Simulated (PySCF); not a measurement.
# C4H9N: the cost of one run

Computed with PySCF 2.14.0. Level: levels as typed in each script, gas phase, geometry from GFN2-xTB.

### 1 The system as given

SMILES `C/C=C/CN`, 14 atoms, charge 0, spin multiplicity 1.

Bond lengths: C1–C2 1.492 Å, C1–H6 1.090 Å, C1–H7 1.090 Å, C1–H8 1.087 Å, C2–C3 1.322 Å, C2–H9 1.084 Å, C3–C4 1.497 Å, C3–H10 1.081 Å, C4–N5 1.459 Å, C4–H11 1.104 Å, C4–H12 1.097 Å, N5–H13 1.015 Å, N5–H14 1.014 Å. Angles: C2–C1–H6 110.2°, C2–C1–H7 110.2°, C2–C1–H8 111.0°, H6–C1–H7 107.5°, H6–C1–H8 108.9°, H7–C1–H8 108.9°, C1–C2–C3 124.8°, C1–C2–H9 115.3°, C3–C2–H9 119.9°, C2–C3–C4 124.7°, C2–C3–H10 120.8°, C4–C3–H10 114.5°, C3–C4–N5 109.6°, C3–C4–H11 109.6°, C3–C4–H12 109.2°, N5–C4–H11 113.5°, N5–C4–H12 106.9°, H11–C4–H12 107.9° and more.

Coordinates:

```xyz
14
charge 0, multiplicity 1
C    -2.50069   -0.25375   -0.03827
C    -1.14894    0.35311   -0.21586
C    -0.04413   -0.08415    0.36324
C     1.31086    0.52782    0.18460
N     2.27394   -0.51024   -0.16614
H    -3.19145    0.48032    0.37608
H    -2.89982   -0.57348   -1.00076
H    -2.45806   -1.11190    0.62736
H    -1.11206    1.22034   -0.86457
H    -0.06259   -0.95219    1.00713
H     1.25378    1.34415   -0.55593
H     1.63984    0.95985    1.13726
H     2.01115   -0.94314   -1.04570
H     3.19900   -0.11039   -0.28019
```

### 2 Localised orbitals (BLYP/6-31g*)

Contents of input.py:

```python
import numpy as np
from pyscf import gto, scf, dft, lo
from pyscf.data.elements import chemcore

def solve(mol, dm0=None, hcore=None):
    mf = (dft.UKS if mol.spin else dft.RKS)(mol, xc='blyp')
    mf.grids.level = 3
    mf = mf.density_fit(auxbasis='def2-universal-jkfit')
    mf.conv_tol, mf.max_cycle = 1e-8, 80
    if hcore is not None:
        mf.get_hcore = lambda *args: hcore
    mf.kernel(dm0)
    if not mf.converged:
        mf = mf.newton().run(mf.mo_coeff, mf.mo_occ, max_cycle=30)
    assert mf.converged, 'SCF not converged'
    return mf

mol = gto.M(atom='''
C     -2.50069    -0.25375    -0.03827
C     -1.14894     0.35311    -0.21586
C     -0.04413    -0.08415     0.36324
C      1.31086     0.52782     0.18460
N      2.27394    -0.51024    -0.16614
H     -3.19145     0.48032     0.37608
H     -2.89982    -0.57348    -1.00076
H     -2.45806    -1.11190     0.62736
H     -1.11206     1.22034    -0.86457
H     -0.06259    -0.95219     1.00713
H      1.25378     1.34415    -0.55593
H      1.63984     0.95985     1.13726
H      2.01115    -0.94314    -1.04570
H      3.19900    -0.11039    -0.28019
''', basis='6-31g*', charge=0, spin=0, verbose=4)
mf = solve(mol)
occ_all = mf.mo_coeff[:, mf.mo_occ > 0]
occ = occ_all[:, chemcore(mol):]
loc = lo.ibo.ibo(mol, occ, iaos=lo.iao.iao(mol, occ_all))
fock, s = mf.get_fock(), mf.get_ovlp()
ortho = lo.orth_ao(mol, 'meta_lowdin')
ortho = lo.vec_lowdin(lo.iao.iao(mol, occ_all), s)
labels = lo.iao.reference_mol(mol).ao_labels(fmt=None)
vir = lo.vvo.livvo(mol, occ_all, mf.mo_coeff[:, mf.mo_occ == 0])
both = np.hstack([loc, vir])
p = (ortho.T @ s @ both) ** 2
pop = np.array([p[[l[0] == a for l in labels]].sum(0) for a in range(mol.natm)])
spd = np.array([[p[[l[0] == a and l[2][-1] == k for l in labels]].sum(0) for k in 'spd'] for a in range(mol.natm)])
eps = np.einsum('pi,pq,qi->i', both, fock, both)
for i in np.argsort(eps):
    top = np.argsort(-pop[:, i])[:3]
    print('%3d %s %9.4f Eh ' % (i + 1, 'occ' if i < loc.shape[1] else 'vir', eps[i]), '  '.join('%s%d %.3f' % (mol.atom_symbol(a), a + 1, pop[a, i]) for a in top))
np.savez('result.npz', c=both, nocc=loc.shape[1], pop=pop, spd=spd, eps=eps, e=mf.e_tot)
```

Launch:

```sh
$ OMP_NUM_THREADS=1 python input.py
```

Q: Estimate wall time and peak memory on 1 thread of Intel Xeon Platinum 8259CL at 2.50GHz (Skylake/Cascade Lake), shared host.

About 16 s, with a peak of 0.39 GiB.
